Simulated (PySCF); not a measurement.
Spectrum to structure. The calculation used TDDFT wB97X-D/def2-SVPD, vertical, gas phase, core orbitals frozen in the response, def2 core potentials past Kr (PySCF). Geometries: PBE0-D3(BJ)/def2-SVP, one conformer each. Atoms past krypton carry core potentials; spin–orbit coupling is left out.

| state | λ (nm) | f |
| --- | --- | --- |
| S1 | 182.1 | 0.011 |
| S2 | 176.8 | 0.0087 |
| S3 | 167.3 | 0.547 |
| S4 | 161.7 | 0.0082 |
| S5 | 160.4 | 0.042 |
| S6 | 157.7 | 0.128 |
| S7 | 155.4 | 0.044 |
| S8 | 153.7 | 0.024 |
| S9 | 151.1 | 0.210 |
| S10 | 150.4 | 0.287 |

Task: Which candidate is it?
A. `[H][Sn]([H])([CH3])[C](C)(C)C` (SnH2Me(tBu))
B. `N#C/C=C\C#N` (maleonitrile)
C. `C1CC[Se]C1` (selenacyclopentane)

Result: A. Its S1, at 6.81 eV, is the highest among the candidates; the nearest of the others has S1 at 5.51 eV. S1 is HOMO→LUMO (71%), HOMO→LUMO+2 (20%). Löwdin shares by element: HOMO carbon 47% or more, tin 20% (atoms not listed hold the other 33%); LUMO tin 49%, hydrogen 14% or more, carbon 7% or more (atoms not listed hold the other 30%). At the same level the other candidates give, for their lowest levels:
- `C1CC[Se]C1`: 276 nm (f 0.000); 217 nm (f 0.029); 207 nm (f 0.039); 195 nm (f 0.043); 183 nm (f 0.000); T1 4.08 eV; HOMO -7.75, LUMO 1.66 eV
- `N#C/C=C\C#N`: 225 nm (f 0.364); 215 nm (f 0.000); 213 nm (f 0.000); 181 nm (f 0.000); 179 nm (f 0.034); T1 3.19 eV; HOMO -10.70, LUMO -1.46 eV
Triplets come from the Tamm–Dancoff approximation.

Run times: 3 timed runs behind this (TDDFT wB97X-D/def2-SVPD; inputs of 8 to 20 atoms) took 39 s to 3.3 min of wall time each, on one thread of Intel Xeon at 2.5 GHz (where recorded). Some hosts were shared with other jobs.
